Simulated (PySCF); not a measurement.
# [CH3]+ (SMILES [CH3+]) at NEVPT2(6,7)/6-31G, part 2 of 2

PySCF 2.14.0.

## (3) Doublet [CH3]2+

File job.py:

```python
import numpy
from pyscf import gto, scf, mp, mcscf, mrpt

system = gto.Mole()
system.atom = '''
C        0.000420      -0.000440      -0.000010
H        0.271950       0.604130       0.882170
H       -1.001660       0.102540      -0.449280
H        0.729290      -0.706230      -0.432890
'''
system.verbose = 4
system.spin = 1
system.charge = 2
system.max_memory = 1860
system.basis = '6-31g'
system.build()

hf = scf.ROHF(system)
hf.conv_tol = 1e-10
hf.kernel()
if not hf.converged:
    hf = hf.newton().run(hf.mo_coeff, hf.mo_occ)

pt = mp.MP2(scf.addons.convert_to_uhf(hf)).run()
noons, natorbs = mcscf.addons.make_natural_orbitals(pt)
print('natural occupations', numpy.round(noons[:40], 4))
cas = mcscf.CASSCF(hf, 7, 5)
cas.fix_spin_(ss=0.75)
cas.natorb = True
cas.kernel(natorbs)
e_pt2 = mrpt.NEVPT(cas).kernel()
energy = cas.e_tot + e_pt2
print(f'total energy: {energy:.8f} hartree')
```

Run with:

```console
$ OMP_NUM_THREADS=1 python job.py
```

What it wrote:

```text
PySCF version 2.14.0

[INPUT] num. atoms = 4
[INPUT] num. electrons = 7
[INPUT] charge = 2
[INPUT] spin (= nelec alpha-beta = 2S) = 1
[INPUT] symmetry False subgroup None
[INPUT] Mole.unit = angstrom
[INPUT] Symbol           X                Y                Z      unit          X                Y                Z       unit  Magmom
[INPUT]  1 C      0.000420000000  -0.000440000000  -0.000010000000 AA    0.000793684972  -0.000831479495  -0.000018897261 Bohr   0.0
[INPUT]  2 H      0.271950000000   0.604130000000   0.882170000000 AA    0.513911019575   1.141640243633   1.667059695308 Bohr   0.0
[INPUT]  3 H     -1.001660000000   0.102540000000  -0.449280000000 AA   -1.892863069932   0.193772516813  -0.849016153245 Bohr   0.0
[INPUT]  4 H      0.729290000000  -0.706230000000  -0.432890000000 AA    1.378158365384  -1.334581280952  -0.818043542063 Bohr   0.0

nuclear repulsion = 9.46533977314568
number of shells = 11
number of NR pGTOs = 34
number of NR cGTOs = 15
basis = 6-31g
ecp = {}

******** <class 'pyscf.scf.rohf.ROHF'> ********
method = ROHF
initial guess = minao
damping factor = 0
level_shift factor = 0
DIIS = <class 'pyscf.scf.diis.CDIIS'>
diis_start_cycle = 1
diis_space = 8
diis_damp = 0
SCF conv_tol = 1e-10
SCF conv_tol_grad = None
SCF max_cycles = 50
direct_scf = True
direct_scf_tol = 1e-13
num. doubly occ = 3  num. singly occ = 1
Set gradient conv threshold to 1e-05
init E= -39.2589790394878
  HOMO = -0.47052110399271  LUMO = -0.112646836094555  gap/eV = 9.73825
cycle= 1 E= -38.1383302965981  delta_E= 1.12  |g|= 0.624  |ddm|= 0.961
  HOMO = -1.31260905293185  LUMO = -0.841918053817984  gap/eV = 12.80815
cycle= 2 E= -38.3036930164542  delta_E= -0.165  |g|= 0.12  |ddm|= 0.548
  HOMO = -1.15696064767098  LUMO = -0.669281737355954  gap/eV = 13.27042
cycle= 3 E= -38.3077541691305  delta_E= -0.00406  |g|= 0.0177  |ddm|= 0.115
  HOMO = -1.15455400645701  LUMO = -0.667071799671822  gap/eV = 13.26507
cycle= 4 E= -38.3079279305226  delta_E= -0.000174  |g|= 0.00332  |ddm|= 0.028
  HOMO = -1.15472426547422  LUMO = -0.667421602413223  gap/eV = 13.26018
cycle= 5 E= -38.3079587045259  delta_E= -3.08e-05  |g|= 0.00214  |ddm|= 0.007
  HOMO = -1.15486743329764  LUMO = -0.667383777146237  gap/eV = 13.26511
cycle= 6 E= -38.3079932629249  delta_E= -3.46e-05  |g|= 0.00199  |ddm|= 0.00834
  HOMO = -1.1549504512102  LUMO = -0.667437931241954  gap/eV = 13.26589
cycle= 7 E= -38.308040835707  delta_E= -4.76e-05  |g|= 0.00202  |ddm|= 0.0112
  HOMO = -1.15323934383176  LUMO = -0.667327141330193  gap/eV = 13.22234
cycle= 8 E= -38.3078282055019  delta_E= 0.000213  |g|= 0.00167  |ddm|= 0.0571
  HOMO = -1.15057373596781  LUMO = -0.667211987978456  gap/eV = 13.15294
cycle= 9 E= -38.3077025449799  delta_E= 0.000126  |g|= 0.00238  |ddm|= 0.061
  HOMO = -1.14260368207676  LUMO = -0.667073404148496  gap/eV = 12.93984
cycle= 10 E= -38.3076737280829  delta_E= 2.88e-05  |g|= 0.00669  |ddm|= 0.0376
  HOMO = -1.15665051761008  LUMO = -0.667380337937877  gap/eV = 13.31372
cycle= 11 E= -38.3077087226822  delta_E= -3.5e-05  |g|= 0.00122  |ddm|= 0.0425
  HOMO = -1.15220651669151  LUMO = -0.667261453008712  gap/eV = 13.19603
cycle= 12 E= -38.3076915583471  delta_E= 1.72e-05  |g|= 0.00123  |ddm|= 0.0386
  HOMO = -1.15271121880018  LUMO = -0.667267548551978  gap/eV = 13.20960
cycle= 13 E= -38.3076914028884  delta_E= 1.55e-07  |g|= 0.000957  |ddm|= 0.00196
  HOMO = -1.15415543226766  LUMO = -0.667299535850865  gap/eV = 13.24802
cycle= 14 E= -38.307691339069  delta_E= 6.38e-08  |g|= 0.000172  |ddm|= 0.00446
  HOMO = -1.15440598177335  LUMO = -0.667304026555623  gap/eV = 13.25472
cycle= 15 E= -38.3076913449218  delta_E= -5.85e-09  |g|= 3.48e-05  |ddm|= 0.00046
  HOMO = -1.15447663021884  LUMO = -0.667305771986704  gap/eV = 13.25659
cycle= 16 E= -38.3076913447798  delta_E= 1.42e-10  |g|= 2.41e-06  |ddm|= 0.000197
  HOMO = -1.15447291165364  LUMO = -0.667305914409734  gap/eV = 13.25649
cycle= 17 E= -38.3076913447822  delta_E= -2.42e-12  |g|= 3.11e-07  |ddm|= 6.84e-06
  HOMO = -1.15447230540828  LUMO = -0.667305875670443  gap/eV = 13.25647
Extra cycle  E= -38.3076913447823  delta_E= -7.11e-14  |g|= 7.79e-08  |ddm|= 2.95e-07
converged SCF energy = -38.3076913447823

******** <class 'pyscf.mp.ump2.UMP2'> ********
nocc = (np.int64(4), np.int64(3)), nmo = (15, 15)
E(UMP2) = -38.3570623853121  E_corr = -0.049371040529852
E(SCS-UMP2) = -38.3624804489119  E_corr = -0.0547891041296157
E_corr(same-spin) = -0.00514170519946917
E_corr(oppo-spin) = -0.0442293353303828
natural occupations [1.9999e+00 1.9852e+00 1.9844e+00 9.9780e-01 9.8000e-03 7.0000e-03
 5.7000e-03 4.8000e-03 2.0000e-03 1.5000e-03 1.4000e-03 2.0000e-04
 2.0000e-04 1.0000e-04 0.0000e+00]

******** <class 'pyscf.mcscf.mc1step.CASSCF'> ********
CAS (3e+2e, 7o), ncore = 1, nvir = 7
max_cycle_macro = 50
max_cycle_micro = 4
conv_tol = 1e-07
conv_tol_grad = None
orbital rotation max_stepsize = 0.02
orbital rotation threshold for CI restart = 0.01
augmented hessian ah_max_cycle = 30
augmented hessian ah_conv_tol = 1e-12
augmented hessian ah_linear dependence = 1e-14
augmented hessian ah_level shift = 1e-08
augmented hessian ah_start_tol = 2.5
augmented hessian ah_start_cycle = 3
augmented hessian ah_grad_trust_region = 3
kf_trust_region = 3
kf_interval = 4
ci_response_space = 4
ci_grad_trust_region = 3
with_dep4 0
natorb = True
canonicalization = True
sorting_mo_energy = False
ao2mo_level = 2
internal_rotation = False
******** <class 'pyscf.fci.addons.SpinPenaltyFCISolver'> ********
max. cycles = 50
conv_tol = 1e-08
davidson only = True
linear dependence = 1e-12
level shift = 0.001
max iter space = 12
nroots = 1
pspace_size = 400
spin = None
CASCI E = -38.3611179579716  S^2 = 0.7500000
Set conv_tol_grad to 0.000316228
macro iter   1 ( 10 JK    4 micro), CASSCF E = -38.3617127033845  dE = -5.94745413e-04  S^2 = 0.7500000
               |grad[o]|=0.0257  |grad[c]|=0.00116  |ddm|=0.00765  |maxRot[o]|=0.0696
macro iter   2 (  3 JK    1 micro), CASSCF E = -38.3617145667841  dE = -1.86339958e-06  S^2 = 0.7500000
               |grad[o]|=0.00132  |grad[c]|=0.000233  |ddm|=0.00056  |maxRot[o]|=0.00154
macro iter   3 (  3 JK    1 micro), CASSCF E = -38.3617172276376  dE = -2.66085346e-06  S^2 = 0.7500000
               |grad[o]|=0.00153  |grad[c]|=0.000285  |ddm|=0.000683  |maxRot[o]|=0.00202
macro iter   4 (  3 JK    1 micro), CASSCF E = -38.3617210748456  dE = -3.84720802e-06  S^2 = 0.7500000
               |grad[o]|=0.00184  |grad[c]|=0.00035  |ddm|=0.000812  |maxRot[o]|=0.00252
macro iter   5 (  3 JK    1 micro), CASSCF E = -38.3617265662023  dE = -5.49135670e-06  S^2 = 0.7500000
               |grad[o]|=0.0022  |grad[c]|=0.000417  |ddm|=0.00105  |maxRot[o]|=0.00303
macro iter   6 (  3 JK    1 micro), CASSCF E = -38.3617342233523  dE = -7.65714995e-06  S^2 = 0.7500000
               |grad[o]|=0.0026  |grad[c]|=0.000499  |ddm|=0.00114  |maxRot[o]|=0.00357
macro iter   7 (  3 JK    1 micro), CASSCF E = -38.3617445374267  dE = -1.03140744e-05  S^2 = 0.7500000
               |grad[o]|=0.00303  |grad[c]|=0.000577  |ddm|=0.00139  |maxRot[o]|=0.00411
macro iter   8 (  9 JK    3 micro), CASSCF E = -38.3617593287324  dE = -1.47913057e-05  S^2 = 0.7500000
               |grad[o]|=0.00344  |grad[c]|=0.000677  |ddm|=0.00376  |maxRot[o]|=0.00653
macro iter   9 (  6 JK    2 micro), CASSCF E = -38.3617765653217  dE = -1.72365894e-05  S^2 = 0.7500000
               |grad[o]|=0.00395  |grad[c]|=0.000496  |ddm|=0.00303  |maxRot[o]|=0.00531
macro iter  10 ( 10 JK    4 micro), CASSCF E = -38.3617956803956  dE = -1.91150738e-05  S^2 = 0.7500000
               |grad[o]|=0.00408  |grad[c]|=0.000671  |ddm|=0.00402  |maxRot[o]|=0.00556
macro iter  11 (  9 JK    3 micro), CASSCF E = -38.3618126600878  dE = -1.69796922e-05  S^2 = 0.7500000
               |grad[o]|=0.00395  |grad[c]|=0.000666  |ddm|=0.00402  |maxRot[o]|=0.00471
macro iter  12 ( 11 JK    4 micro), CASSCF E = -38.3618262274457  dE = -1.35673579e-05  S^2 = 0.7500000
               |grad[o]|=0.00352  |grad[c]|=0.00051  |ddm|=0.00316  |maxRot[o]|=0.00449
macro iter  13 (  9 JK    3 micro), CASSCF E = -38.3618351036759  dE = -8.87623016e-06  S^2 = 0.7500000
               |grad[o]|=0.00289  |grad[c]|=0.000432  |ddm|=0.00255  |maxRot[o]|=0.00356
macro iter  14 ( 10 JK    3 micro), CASSCF E = -38.3618404224042  dE = -5.31872834e-06  S^2 = 0.7500000
               |grad[o]|=0.00223  |grad[c]|=0.000332  |ddm|=0.0019  |maxRot[o]|=0.00317
macro iter  15 (  9 JK    3 micro), CASSCF E = -38.3618433406191  dE = -2.91821490e-06  S^2 = 0.7500000
               |grad[o]|=0.00166  |grad[c]|=0.000268  |ddm|=0.00144  |maxRot[o]|=0.00226
macro iter  16 (  8 JK    3 micro), CASSCF E = -38.3618448305639  dE = -1.48994476e-06  S^2 = 0.7500000
               |grad[o]|=0.00119  |grad[c]|=0.000184  |ddm|=0.001  |maxRot[o]|=0.00134
macro iter  17 (  7 JK    2 micro), CASSCF E = -38.3618455580337  dE = -7.27469796e-07  S^2 = 0.7500000
               |grad[o]|=0.000836  |grad[c]|=8.96e-05  |ddm|=0.000275  |maxRot[o]|=0.00125
macro iter  18 (  6 JK    2 micro), CASSCF E = -38.3618459130450  dE = -3.55011359e-07  S^2 = 0.7500000
               |grad[o]|=0.000574  |grad[c]|=5.87e-05  |ddm|=0.000152  |maxRot[o]|=0.000814
macro iter  19 (  5 JK    2 micro), CASSCF E = -38.3618460154798  dE = -1.02434818e-07  S^2 = 0.7500000
               |grad[o]|=0.000398  |grad[c]|=8.24e-05  |ddm|=    0  |maxRot[o]|=0.000492
macro iter  20 (  3 JK    1 micro), CASSCF E = -38.3618460206820  dE = -5.20213916e-09  S^2 = 0.7500000
               |grad[o]|=3.98e-05  |grad[c]|=6.7e-05  |ddm|=    0  |maxRot[o]|=6.43e-05
1-step CASSCF converged in  20 macro (130 JK  45 micro) steps
CASSCF canonicalization
Natural occ [1.97488013 1.97131256 0.99968754 0.01830151 0.01428186 0.0142737
 0.0072627 ]
Natural orbital (expansion on meta-Lowdin AOs) in CAS space
               #1        #2        #3        #4        #5
0 C 1s           0.00233   0.01796  -0.00009   0.00008   0.00041
0 C 2s           0.02804   0.79863  -0.01544   0.02303  -0.25376
0 C 3s          -0.00138  -0.07281  -0.00741  -0.01609   0.09021
0 C 2px          0.26313  -0.00241  -0.70746   0.16787   0.23097
0 C 2py         -0.56996   0.01794   0.02473  -0.35946   0.62026
0 C 2pz         -0.53530   0.02007  -0.37466  -0.33639  -0.56539
0 C 3px         -0.03033  -0.00128   0.09982  -0.07870  -0.04787
0 C 3py          0.06547  -0.00178  -0.00362   0.17108  -0.11762
0 C 3pz          0.06143  -0.00286   0.05271   0.16082   0.10786
1 H 1s          -0.35388   0.35111  -0.24630   0.51859   0.26980
1 H 2s           0.08159  -0.07695   0.05850  -0.08089  -0.06283
2 H 1s          -0.03167   0.32950   0.48292   0.04415   0.08791
2 H 2s           0.00784  -0.07544  -0.12604  -0.00931  -0.01816
3 H 1s           0.40984   0.32766  -0.17503  -0.61752   0.23263
3 H 2s          -0.09308  -0.07073   0.04056   0.09215  -0.05529
               #6        #7
0 C 1s           0.00077   0.00080
0 C 2s          -0.47611  -0.19665
0 C 3s           0.16927   0.04131
0 C 2px         -0.28331   0.48550
0 C 2py         -0.34446  -0.02163
0 C 2pz          0.19289   0.25149
0 C 3px          0.04760  -0.11765
0 C 3py          0.06840   0.00467
0 C 3pz         -0.03796  -0.06163
1 H 1s           0.50632  -0.19515
1 H 2s          -0.11788   0.00100
2 H 1s           0.16506   0.75312
2 H 2s          -0.03407  -0.15794
3 H 1s           0.43674  -0.11026
3 H 2s          -0.10375  -0.01252
<CAS-nat-orb|mo-hf>  2      3        0.90528610
<CAS-nat-orb|mo-hf>  2      4       -0.42426548
<CAS-nat-orb|mo-hf>  3      2        0.99929500
<CAS-nat-orb|mo-hf>  4      3       -0.42330290
<CAS-nat-orb|mo-hf>  4      4       -0.90431642
<CAS-nat-orb|mo-hf>  5      8       -0.66390921
<CAS-nat-orb|mo-hf>  5      15       0.48165359
<CAS-nat-orb|mo-hf>  6      5        0.84802877
<CAS-nat-orb|mo-hf>  7      5       -0.45167409
<CAS-nat-orb|mo-hf>  7      6       -0.60752275
<CAS-nat-orb|mo-hf>  7      13       0.42168042
<CAS-nat-orb|mo-hf>  8      7        0.66686074
<CAS-nat-orb|mo-hf>  8      14      -0.58032635
CASSCF energy = -38.3618460206820
CASCI E = -38.3618460206820  E(CI) = -12.5944893600722  S^2 = 0.7500000

******** <class 'pyscf.mrpt.nevpt2.NEVPT'> ********
NEVPT2 (3e+2e, 7o), ncore = 1, nvir = 7
root = 0
Natural occ [1.97488013 1.97131256 0.99968754 0.01830151 0.01428186 0.0142737
 0.0072627 ]
Natural orbital (expansion on meta-Lowdin AOs) in CAS space
               #1        #2        #3        #4        #5
0 C 1s           0.00233   0.01796  -0.00009   0.00008   0.00041
0 C 2s           0.02804   0.79863  -0.01544   0.02303  -0.25376
0 C 3s          -0.00138  -0.07281  -0.00741  -0.01609   0.09021
0 C 2px          0.26313  -0.00241  -0.70746   0.16787   0.23097
0 C 2py         -0.56996   0.01794   0.02473  -0.35946   0.62026
0 C 2pz         -0.53530   0.02007  -0.37466  -0.33639  -0.56539
0 C 3px         -0.03033  -0.00128   0.09982  -0.07870  -0.04787
0 C 3py          0.06547  -0.00178  -0.00362   0.17108  -0.11762
0 C 3pz          0.06143  -0.00286   0.05271   0.16082   0.10786
1 H 1s          -0.35388   0.35111  -0.24630   0.51859   0.26980
1 H 2s           0.08159  -0.07695   0.05850  -0.08089  -0.06283
2 H 1s          -0.03167   0.32950   0.48292   0.04415   0.08791
2 H 2s           0.00784  -0.07544  -0.12604  -0.00931  -0.01816
3 H 1s           0.40984   0.32766  -0.17503  -0.61752   0.23263
3 H 2s          -0.09308  -0.07073   0.04056   0.09215  -0.05529
               #6        #7
0 C 1s           0.00077   0.00080
0 C 2s          -0.47611  -0.19665
0 C 3s           0.16927   0.04131
0 C 2px         -0.28331   0.48550
0 C 2py         -0.34446  -0.02163
0 C 2pz          0.19289   0.25149
0 C 3px          0.04760  -0.11765
0 C 3py          0.06840   0.00467
0 C 3pz         -0.03796  -0.06163
1 H 1s           0.50632  -0.19515
1 H 2s          -0.11788   0.00100
2 H 1s           0.16506   0.75312
2 H 2s          -0.03407  -0.15794
3 H 1s           0.43674  -0.11026
3 H 2s          -0.10375  -0.01252
<CAS-nat-orb|mo-hf>  2      3        0.90528610
<CAS-nat-orb|mo-hf>  2      4       -0.42426548
<CAS-nat-orb|mo-hf>  3      2        0.99929500
<CAS-nat-orb|mo-hf>  4      3       -0.42330290
<CAS-nat-orb|mo-hf>  4      4       -0.90431642
<CAS-nat-orb|mo-hf>  5      8       -0.66390921
<CAS-nat-orb|mo-hf>  5      15       0.48165359
<CAS-nat-orb|mo-hf>  6      5        0.84802877
<CAS-nat-orb|mo-hf>  7      5       -0.45167409
<CAS-nat-orb|mo-hf>  7      6       -0.60752275
<CAS-nat-orb|mo-hf>  7      13       0.42168042
<CAS-nat-orb|mo-hf>  8      7        0.66686074
<CAS-nat-orb|mo-hf>  8      14      -0.58032635
Sr    (-1)',   E = -0.00783653752769
Si    (+1)',   E = -0.00032162085629
Sijrs (0)  ,   E = -0.00003257666945
Sijr  (+1) ,   E = -0.00015176879397
Srsi  (-1) ,   E = -0.00003829824836
Srs   (-2) ,   E = -0.00240431714767
Sij   (+2) ,   E = -0.00018056049136
Sir   (0)' ,   E = -0.00030754292680
Nevpt2 Energy = -0.011273222661588
total energy: -38.37311924 hartree
```

It took 2.7 s on 1 thread of Arm Neoverse V1, shared host; peak memory 0.12 GiB.

## (4) What came out

The summary covers parts 1 to 2.

At NEVPT2(6,7)/6-31G:

```
                                             quantity         value
                         singlet [CH3]+: total energy  -39.29695 Eh
  singlet [CH3]+: HOMO energy (Hartree–Fock orbitals)     -25.69 eV
  singlet [CH3]+: LUMO energy (Hartree–Fock orbitals)      -7.65 eV
singlet [CH3]+: HOMO–LUMO gap (Hartree–Fock orbitals)      18.04 eV
                        doublet [CH3]2+: total energy  -38.37312 Eh
 vertical ionisation energy (to the doublet dication)     25.139 eV
```

What this shows: The vertical ionisation energy comes to 25.14 eV (580 kcal/mol).
